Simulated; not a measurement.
Input file for the program: R-PBE0/def2-TZVPPD on CH3F (SMILES CF). Files ending in .json are basis or fitting sets from the Basis Set Exchange.

Input:
```yaml
crystal:
  periodic: [false, false, false]
  atoms:
    - {symbol: C, position_ang: [0.21351775, -0.16382201, 0.47183912]}
    - {symbol: F, position_ang: [0.64902935, -1.24725251, 1.26612368]}
    - {symbol: H, position_ang: [-0.54645090, -0.54101360, -0.21009106]}
    - {symbol: H, position_ang: [-0.19081087, 0.59437511, 1.13834234]}
    - {symbol: H, position_ang: [1.07625775, 0.20849371, -0.07768059]}
basis:
  gaussian:
    orbitals: def2-TZVPPD.json
hamiltonian:
  xc: {name: PBE0}
scf: {lower_state_search: off}
```

The log:

```
WARN dft: RAYON_NUM_THREADS=1 ignored (pool sized by the plan → 1); use --threads N
Functional definition: PBE0
these checks for a lower state are left out or cut short: stability, starts, cluster_reference, orbital_swaps, neighbouring_geometries, increment
integrals: 0.02 GiB planned
548 factors; their error is unknown
mean field: 0.33 GiB planned
mean field evaluation 1: about -3798.2525 eV, gradient 3.1e1 eV
mean field evaluation 2: about -3798.3308 eV, gradient 3.1e1 eV
mean field evaluation 4: about -3800.2211 eV, gradient 1.8e0 eV
mean field evaluation 8: about -3800.2259 eV, gradient 1.1e-2 eV
mean field evaluation 16: about -3800.2225 eV, gradient 4.4e-6 eV
mean field -3800.22250352 eV, -139.6556011211 hartree, gradient 4.3e-6 eV, S^2 0.000000; 0 other end points of the search recorded, 0 dependent functions left out
reference -3800.22253251 eV, -139.6556021863 hartree; 9, 9 occupied and 119, 119 virtual orbitals, 548 factors
Total energy: -3800.22253251 eV, -139.6556021863 hartree
Checks for a lower state left out: stability, starts, cluster_reference, orbital_swaps, neighbouring_geometries, increment
```

The calculation finished and met its thresholds.

Cost: very roughly 0.9 core-seconds.
